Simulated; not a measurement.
hcp Re: work function of the (0001) face by level of theory

No measured value is used here.

```tsv
level (code)	value (eV)
LDA	5.21
PBE	4.91
PBEsol	5.02
r²SCAN	[?]
```

Q: Fill in the missing entries.

A: 
- r²SCAN, value (eV): 4.96

Density-functional levels without +SOC have no spin–orbit coupling. Computed faces are unreconstructed. Each level is taken at its own relaxed cell. The program's density-functional and Hartree–Fock values are scalar-relativistic unless marked +SOC, with PAW data made under PBE.
